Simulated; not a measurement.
# HNO3: harmonic frequencies at the relaxed geometry, by script

Wanted for HNO3: harmonic frequencies at the relaxed geometry. SMILES: O[N+](=O)[O-].

Program: an electronic-structure code through its Python package. Level of theory: B3LYP+D3(BJ)/6-31G*. These are calculated values, not measurements.

### Step 1. The structure

Bond lengths: O1–N2 1.382 Å, N2–O3 1.225 Å, N2–O4 1.226 Å, O1–H5 0.969 Å. Angles: O1–N2–O3 114.9°, O1–N2–O4 112.5°, O3–N2–O4 132.6°, N2–O1–H5 93.9°.

No structure file is read: the coordinates are typed or built in the script.

### Step 2. Script

Input file freq_hno3.py:

```python
"""Harmonic frequencies of HNO3 at its relaxed geometry."""

import itertools

import dft as az
from ase import Atoms
from ase.data import atomic_numbers, covalent_radii
import numpy as np

atoms = Atoms(["O", "N", "O", "O", "H"], positions=[
    (0.6978, -0.7481, -0.1375),
    (-0.4127, 0.054, 0.0441),
    (-1.4804, -0.5442, 0.0874),
    (-0.1239, 1.2425, 0.1308),
    (1.3192, -0.0043, -0.1247),
])
molecule = az.Crystal.molecule_from_ase(atoms)

calculation = molecule.calculation().basis(gaussian="6-31G*").functional("b3lyp", dispersion="d3bj")
symbols = [site.symbol for site in molecule.cartesian_sites]
start = np.array([site.position_ang for site in molecule.cartesian_sites], dtype=float)
report = calculation.relax(force_tolerance=0.003).run().report
end = np.array(report["positions_ang"])

# pairs closer than 1.2 times the sum of covalent radii, before or after
radius = [covalent_radii[atomic_numbers[s]] for s in symbols]
span = lambda where, i, j: np.linalg.norm(where[i] - where[j])
bonded = [(i, j) for i, j in itertools.combinations(range(len(symbols)), 2) if min(span(start, i, j), span(end, i, j)) < 1.2 * (radius[i] + radius[j])]
print("pair        before    after (A)")
for i, j in bonded:
    print(f"{symbols[i]}{i}-{symbols[j]}{j}".ljust(10), f"{span(start, i, j):8.4f} {span(end, i, j):8.4f}")

# same settings at the minimum
minimum = az.Crystal.molecule()
for symbol, place in zip(symbols, end):
    minimum = minimum.atom(symbol, place.tolist())
vibrating = (
    minimum.calculation()
    .basis(gaussian="6-31G*")
    .functional("b3lyp", dispersion="d3bj")
    .phonons(temperatures=(100, 500, 100))
)
vib = vibrating.run().report["vibrations"]
sums = vib["harmonic_sums"]
modes = [m["omega_inv_cm"] for m in sums["modes_at_gamma"] if m["rigid_motion"] == "no"]
print("frequencies (1/cm):", " ".join(f"{w:.0f}" for w in modes))
print("imaginary modes:", sum(w < 0 for w in modes), " zero-point energy:", round(sums["zero_point_energy_ev"], 4), "eV")
print("T (K)   F_vib (eV)   S_vib (meV/K)   C_vib (meV/K)")
for row in zip(sums["temperatures_k"], sums["vibrational_free_energy_ev"], vib["entropy_ev_per_k"], vib["heat_capacity_ev_per_k"]):
    print(f"{row[0]:6.1f} {row[1]:11.4f} {1000 * row[2]:13.4f} {1000 * row[3]:15.4f}")

# all hydrogen replaced by deuterium
heavier = vibrating.phonons(masses={"H": 2.014102}).run().report["vibrations"]["harmonic_sums"]
print("deuterated (1/cm):", " ".join(f"{m['omega_inv_cm']:.0f}" for m in heavier["modes_at_gamma"] if m["rigid_motion"] == "no"))
print("zero-point energy falls by", round(sums["zero_point_energy_ev"] - heavier["zero_point_energy_ev"], 4), "eV")
```

### Step 3. The calls as engine input

The package turns the script's settings into the engine's input (first run):

```yaml
crystal:
  periodic: [false, false, false]
  atoms:
    - { symbol: O, position_ang: [0.6978, -0.7481, -0.1375] }
    - { symbol: "N", position_ang: [-0.4127, 0.054, 0.0441] }
    - { symbol: O, position_ang: [-1.4804, -0.5442, 0.0874] }
    - { symbol: O, position_ang: [-0.1239, 1.2425, 0.1308] }
    - { symbol: H, position_ang: [1.3192, -0.0043, -0.1247] }
basis:
  gaussian:
    orbitals: "6-31G*"
hamiltonian:
  xc: b3lyp
  dispersion: d3bj
relax:
  f_tol: 0.003
```

### Step 4. Running it

Launch:

```console
python freq_hno3.py
```

What it wrote:

```text
pair        before    after (A)
O0-N1        1.3819   1.4098
O0-H4        0.9693   0.9786
N1-O2        1.2246   1.2026
N1-O3        1.2262   1.2170
frequencies (1/cm): 506 582 652 769 917 1347 1374 1803 3668
imaginary modes: 0  zero-point energy: 0.7202 eV
T (K)   F_vib (eV)   S_vib (meV/K)   C_vib (meV/K)
 100.0      0.7202        0.0008          0.0054
 200.0      0.7192        0.0255          0.0897
 300.0      0.7139        0.0839          0.2050
 400.0      0.7019        0.1569          0.3036
 500.0      0.6824        0.2334          0.3820
deuterated (1/cm): 374 544 647 769 916 1051 1369 1778 2670
zero-point energy falls by 0.0929 eV
```

Wall time 77 s (1 thread of Intel Xeon Platinum 8488C (Sapphire Rapids), shared host); peak memory 0.2 GiB.

### Step 5. What changed from run to run

The engine's inputs for the other runs:

Run 2, against run 1:

```diff
@@ -4,5 +4,5 @@
-    - { symbol: O, position_ang: [0.6978, -0.7481, -0.1375] }
-    - { symbol: "N", position_ang: [-0.4127, 0.054, 0.0441] }
-    - { symbol: O, position_ang: [-1.4804, -0.5442, 0.0874] }
-    - { symbol: O, position_ang: [-0.1239, 1.2425, 0.1308] }
-    - { symbol: H, position_ang: [1.3192, -0.0043, -0.1247] }
+    - { symbol: O, position_ang: [0.6997730335110154, -0.7351552868933946, -0.1364394034294398] }
+    - { symbol: "N", position_ang: [-0.43673893725766477, 0.07827704665487145, 0.04868171041023965] }
+    - { symbol: O, position_ang: [-1.4722629514883465, -0.5319761615632256, 0.08780913061113703] }
+    - { symbol: O, position_ang: [-0.2205621711338302, 1.2722597444369403, 0.14276351548228852] }
+    - { symbol: H, position_ang: [1.4297910263688258, -0.08350534263519188, -0.14271495307422538] }
@@ -15,2 +15,5 @@
-relax:
-  f_tol: 0.003
+phonons:
+  temperatures:
+    t_min: 100.0
+    t_max: 500.0
+    t_step: 100.0
```

Run 3, against run 1:

```diff
@@ -4,5 +4,5 @@
-    - { symbol: O, position_ang: [0.6978, -0.7481, -0.1375] }
-    - { symbol: "N", position_ang: [-0.4127, 0.054, 0.0441] }
-    - { symbol: O, position_ang: [-1.4804, -0.5442, 0.0874] }
-    - { symbol: O, position_ang: [-0.1239, 1.2425, 0.1308] }
-    - { symbol: H, position_ang: [1.3192, -0.0043, -0.1247] }
+    - { symbol: O, position_ang: [0.6997730335110154, -0.7351552868933946, -0.1364394034294398] }
+    - { symbol: "N", position_ang: [-0.43673893725766477, 0.07827704665487145, 0.04868171041023965] }
+    - { symbol: O, position_ang: [-1.4722629514883465, -0.5319761615632256, 0.08780913061113703] }
+    - { symbol: O, position_ang: [-0.2205621711338302, 1.2722597444369403, 0.14276351548228852] }
+    - { symbol: H, position_ang: [1.4297910263688258, -0.08350534263519188, -0.14271495307422538] }
@@ -15,2 +15,7 @@
-relax:
-  f_tol: 0.003
+phonons:
+  temperatures:
+    t_min: 100.0
+    t_max: 500.0
+    t_step: 100.0
+  masses:
+    - { species: H, mass: 2.014102 }
```

Lines on the test bed's own set-up are left out of the output.

### Step 6. What each run gave

From the records of these 3 runs:

```csv
run,kind of run,energy from run 1 (eV),SCF cycles in all,CPU time (s)
1,relaxation,0.0000,70,11
2,phonons,0.0000,195,31
3,phonons,0.0000,195,34
```

### Step 7. The relaxation of run 1, step by step

Relaxation path:

| step | E - E(step 1) (eV) | largest force component (eV/Å) |
| --- | --- | --- |
| 1 | 0.0000 | 1.5111 |
| 2 | -0.0979 | 0.4996 |
| 3 | -0.1345 | 0.3120 |
| 4 | -0.1352 | 0.0748 |
| 5 | -0.1352 | 0.0678 |
| 6 | -0.1353 | 0.0439 |
| 7 | -0.1354 | 0.0019 |

Step 1 is the start. Step 5 was tried and not accepted.

Before: Bond lengths: O1–N2 1.382 Å, N2–O3 1.225 Å, N2–O4 1.226 Å, O1–H5 0.969 Å. Angles: O1–N2–O3 114.9°, O1–N2–O4 112.5°, O3–N2–O4 132.6°, N2–O1–H5 93.9°.

After: Bond lengths: O1–N2 1.410 Å, N2–O3 1.203 Å, N2–O4 1.217 Å, O1–H5 0.979 Å. Angles: O1–N2–O3 113.9°, O1–N2–O4 115.7°, O3–N2–O4 130.4°, N2–O1–H5 102.6°.

### Step 8. Harmonic frequencies

Frequencies (cm⁻¹; negative: imaginary): 506, 582, 652, 769, 917, 1347, 1374, 1803, 3668.

### Step 9. Outcome

| quantity | value |
| --- | --- |
| runs compared | 3 |
| highest frequency | 3668 cm⁻¹ |
| imaginary modes | 0 |
| zero-point energy | 0.720 eV |

**Reading.** Run 1: The relaxation took 5 moves; the largest shift is 0.137 Å, of atom 5 (H). All frequencies are real, so the geometry is a minimum. The values are harmonic; measured fundamentals also hold anharmonic shifts, mostly downward for stretches. The frequencies are harmonic and unscaled, in a modest basis. The result belongs to the one conformer reached from this start, and soft torsions count as harmonic oscillators. b3lyp holds the VWN-RPA fit, as in Gaussian; the form of ORCA and Turbomole is b3lyp5.
